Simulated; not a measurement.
**Nudged elastic band run: CHCl3**

Input:

```yaml
crystal:
  periodic: [false, false, false]
  atoms:
    - { symbol: C, position_ang: [0.100165, -0.601193, -0.663143] }
    - { symbol: Cl, position_ang: [1.328858, -0.461855, -1.827591] }
    - { symbol: Cl, position_ang: [-0.875182, -1.980575, -0.837543] }
    - { symbol: H, position_ang: [-0.212785, 1.106458, 1.184538] }
    - { symbol: Cl, position_ang: [-0.341055, 1.937265, 2.14374] }
magnetization:
  spin_polarized: true
basis:
  gaussian: { orbitals: def2-SVP }
hamiltonian:
  xc: hf
neb:
  order_check: false
  images: 9
  f_tol: 0.03
  max_iterations: 60
  final_atoms:
    - { symbol: C, position_ang: [-0.06663547, 0.07168617, -0.03871713] }
    - { symbol: Cl, position_ang: [1.35978769, 0.0515901, -1.0762077] }
    - { symbol: Cl, position_ang: [-0.88980599, -1.48831412, -0.05487954] }
    - { symbol: H, position_ang: [-0.75012405, 0.80681577, -0.43579333] }
    - { symbol: Cl, position_ang: [0.34677883, 0.55832207, 1.6055987] }
  initial_path:
    images:
      - { positions_ang: [[0.100165, -0.601193, -0.663143], [1.328858, -0.461855, -1.827591], [-0.875182, -1.980575, -0.837543], [-0.212785, 1.106458, 1.184538], [-0.341055, 1.937265, 2.14374]] }
      - { positions_ang: [[0.05449888, -0.49457996, -0.6078231], [1.33834031, -0.3793961, -1.6910076], [-0.86981918, -1.89912515, -0.69690485], [-0.28953103, 1.06504801, 0.9567131], [-0.23348799, 1.70815319, 2.03902345]] }
      - { positions_ang: [[0.00883275, -0.38796691, -0.55250319], [1.34782263, -0.29693719, -1.5544242], [-0.86445635, -1.81767531, -0.55626671], [-0.36627706, 1.02363803, 0.7288882], [-0.12592097, 1.47904138, 1.93430691]] }
      - { positions_ang: [[-0.03683337, -0.28135387, -0.49718329], [1.35730494, -0.21447829, -1.4178408], [-0.85909353, -1.73622546, -0.41562856], [-0.44302308, 0.98222804, 0.5010633], [-0.01835396, 1.24992957, 1.82959036]] }
      - { positions_ang: [[-0.0824995, -0.17474082, -0.44186339], [1.36678725, -0.13201938, -1.2812574], [-0.8537307, -1.65477561, -0.27499041], [-0.51976911, 0.94081805, 0.2732384], [0.08921306, 1.02081776, 1.72487381]] }
      - { positions_ang: [[-0.12816562, -0.06812778, -0.38654349], [1.37626957, -0.04956048, -1.144674], [-0.84836788, -1.57332576, -0.13435227], [-0.59651514, 0.89940806, 0.04541349], [0.19678007, 0.79170596, 1.62015726]] }
      - { positions_ang: [[-0.11585959, -0.04016499, -0.31697822], [1.37297319, -0.02933036, -1.13098074], [-0.8566555, -1.55632343, -0.11845772], [-0.62723692, 0.88088961, -0.05082787], [0.22677983, 0.74502918, 1.61724555]] }
      - { positions_ang: [[-0.10355356, -0.0122022, -0.24741295], [1.36967682, -0.00910025, -1.11728748], [-0.86494312, -1.5393211, -0.10256318], [-0.6579587, 0.86237115, -0.14706923], [0.25677958, 0.6983524, 1.61433384]] }
      - { positions_ang: [[-0.09124753, 0.01576059, -0.17784768], [1.36638044, 0.01112987, -1.10359422], [-0.87323075, -1.52231878, -0.08666863], [-0.68868049, 0.84385269, -0.2433106], [0.28677933, 0.65167562, 1.61142213]] }
      - { positions_ang: [[-0.0789415, 0.04372338, -0.10828241], [1.36308406, 0.03135999, -1.08990096], [-0.88151837, -1.50531645, -0.07077408], [-0.71940227, 0.82533423, -0.33955196], [0.31677908, 0.60499885, 1.60851041]] }
      - { positions_ang: [[-0.06663547, 0.07168617, -0.03871713], [1.35978769, 0.0515901, -1.0762077], [-0.88980599, -1.48831412, -0.05487954], [-0.75012405, 0.80681577, -0.43579333], [0.34677883, 0.55832207, 1.6055987]] }
```

Run as:

```bash
$ dft run input.yaml --threads 2 --pin off --max-ram 3072MiB --backend cpu --events-out ev --progress --plain --runs-dir out
```

Output, in part (warnings, iteration lines, the closing report on the highest movable image, with atoms numbered from 0):

```
NEB end point (image 0): max|allowed force component| = 9.157e-3 eV/Å (the criterion of neb.relax_end_points is 1.000e-2)
NEB end point (image 10): max|allowed force component| = 2.011e-3 eV/Å (the criterion of neb.relax_end_points is 1.000e-2)
NEB iter   1: max|band force component| = 2.506e0 eV/Å  barrier→ = 1.1433 eV  barrier← = 3.2972 eV  Δτ_max = 0.1985 Å  (990 SCF iters)
NEB iter   2: max|band force component| = 2.104e0 eV/Å  barrier→ = 0.6833 eV  barrier← = 2.8372 eV  Δτ_max = 0.1949 Å  (417 SCF iters)
NEB iter   3: max|band force component| = 2.361e0 eV/Å  barrier→ = 0.6460 eV  barrier← = 2.7999 eV  Δτ_max = 0.1959 Å  (447 SCF iters)
NEB iter   4: max|band force component| = 1.493e0 eV/Å  barrier→ = 0.7020 eV  barrier← = 2.8559 eV  Δτ_max = 0.1988 Å  (447 SCF iters)
NEB iter   5: max|band force component| = 1.332e0 eV/Å  barrier→ = 0.6546 eV  barrier← = 2.8085 eV  Δτ_max = 0.1990 Å  (452 SCF iters)
NEB iter   6: max|band force component| = 1.176e0 eV/Å  barrier→ = 0.5501 eV  barrier← = 2.7040 eV  Δτ_max = 0.1994 Å  (532 SCF iters)
NEB iter   7: max|band force component| = 1.047e0 eV/Å  barrier→ = 0.4514 eV  barrier← = 2.6053 eV  Δτ_max = 0.2000 Å  (826 SCF iters)
NEB iter   8: max|band force component| = 1.009e0 eV/Å  barrier→ = 0.3740 eV  barrier← = 2.5279 eV  Δτ_max = 0.1759 Å  (662 SCF iters)
NEB iter   9: max|band force component| = 7.156e-1 eV/Å  barrier→ = 0.3319 eV  barrier← = 2.4858 eV  CI = image 3  Δτ_max = 0.2000 Å  (631 SCF iters)
NEB iter  10: max|band force component| = 1.098e0 eV/Å  barrier→ = 0.5432 eV  barrier← = 2.6971 eV  CI = image 3  Δτ_max = 0.0796 Å  (666 SCF iters)
NEB iter  11: max|band force component| = 9.477e-1 eV/Å  barrier→ = 0.6373 eV  barrier← = 2.7912 eV  CI = image 3  Δτ_max = 0.1921 Å  (686 SCF iters)
NEB iter  12: max|band force component| = 6.410e-1 eV/Å  barrier→ = 0.6920 eV  barrier← = 2.8459 eV  CI = image 3  Δτ_max = 0.1080 Å  (683 SCF iters)
NEB iter  13: max|band force component| = 3.373e-1 eV/Å  barrier→ = 0.6694 eV  barrier← = 2.8233 eV  CI = image 3  Δτ_max = 0.0814 Å  (817 SCF iters)
NEB iter  14: max|band force component| = 1.847e-1 eV/Å  barrier→ = 0.6635 eV  barrier← = 2.8174 eV  CI = image 3  Δτ_max = 0.0351 Å  (659 SCF iters)
NEB iter  15: max|band force component| = 1.151e-1 eV/Å  barrier→ = 0.6645 eV  barrier← = 2.8184 eV  CI = image 3  Δτ_max = 0.0226 Å  (736 SCF iters)
NEB iter  16: max|band force component| = 1.100e-1 eV/Å  barrier→ = 0.6628 eV  barrier← = 2.8167 eV  CI = image 3  Δτ_max = 0.0830 Å  (690 SCF iters)
NEB iter  17: max|band force component| = 5.740e-2 eV/Å  barrier→ = 0.6625 eV  barrier← = 2.8164 eV  CI = image 3  Δτ_max = 0.1109 Å  (587 SCF iters)
NEB iter  18: max|band force component| = 7.613e-2 eV/Å  barrier→ = 0.6625 eV  barrier← = 2.8164 eV  CI = image 3  Δτ_max = 0.0561 Å  (652 SCF iters)
NEB iter  19: max|band force component| = 5.150e-2 eV/Å  barrier→ = 0.6625 eV  barrier← = 2.8164 eV  CI = image 3  Δτ_max = 0.0359 Å  (609 SCF iters)
NEB iter  20: max|band force component| = 3.009e-2 eV/Å  barrier→ = 0.6625 eV  barrier← = 2.8164 eV  CI = image 3  Δτ_max = 0.0468 Å  (558 SCF iters)
NEB iter  21: max|band force component| = 1.809e-2 eV/Å  barrier→ = 0.6625 eV  barrier← = 2.8164 eV  CI = image 3  Δτ_max = 0.0000 Å  (3061 SCF iters)
Total energy: -38540.82188126 eV, -1416.3490802290 hartree
Atom 0 at    -0.153571    -0.160825    -0.579482 Å, force    -0.000015    -0.000011    -0.000002 eV/Å
Atom 1 at     1.373091    -0.154698    -1.301839 Å, force     0.000009     0.000006    -0.000003 eV/Å
Atom 2 at    -0.847705    -1.673412    -0.291746 Å, force    -0.000003    -0.000000    -0.000001 eV/Å
Atom 3 at    -0.322379     0.731642     0.391240 Å, force     0.000007     0.000007     0.000003 eV/Å
Atom 4 at    -0.049435     1.257393     1.781828 Å, force     0.000002    -0.000002     0.000002 eV/Å
Dipole moment:     0.010958    -0.357733    -0.513778 e Å
```

It converged. Beside the main top the profile has a ripple of under 15 meV (maxima at images 3, 7), which may be a very shallow well or noise. Neighbouring images differ by up to 1.4 eV, so the band resolves the path poorly. A vibrational analysis at the climbing image gives one clearly imaginary mode, 2085i cm⁻¹: a first-order saddle point.

Final band (atoms are numbered from 1 in the order of the input):

| image | path coordinate (Å) | energy (kcal/mol) | H4–Cl5 (Å) | C1–H4 (Å) | C1–Cl5 (Å) |
| --- | --- | --- | --- | --- | --- |
| 0 | 0.00 | 0.0 | 1.28 | 2.54 | 3.81 |
| 1 | 0.61 | 0.5 | 1.28 | 2.41 | 3.56 |
| 2 | 1.22 | 3.2 | 1.28 | 2.02 | 3.17 |
| 3 | 1.83 | 15.3 | 1.51 | 1.33 | 2.76 |
| 4 | 2.38 | -6.7 | 2.27 | 1.08 | 3.19 |
| 5 | 2.92 | -10.5 | 2.91 | 1.08 | 3.82 |
| 6 | 3.47 | -10.6 | 3.17 | 1.08 | 3.94 |
| 7 | 4.01 | -10.3 | 3.33 | 1.08 | 3.61 |
| 8 | 4.56 | -11.0 | 3.03 | 1.08 | 3.06 |
| 9 | 5.10 | -16.8 | 2.62 | 1.08 | 2.41 |
| 10 | 5.65 | -49.7 | 2.33 | 1.08 | 1.76 |

Run time: 4.4 min on 2 threads of Arm Neoverse V2, on a shared host, peak memory 0.25 GiB.
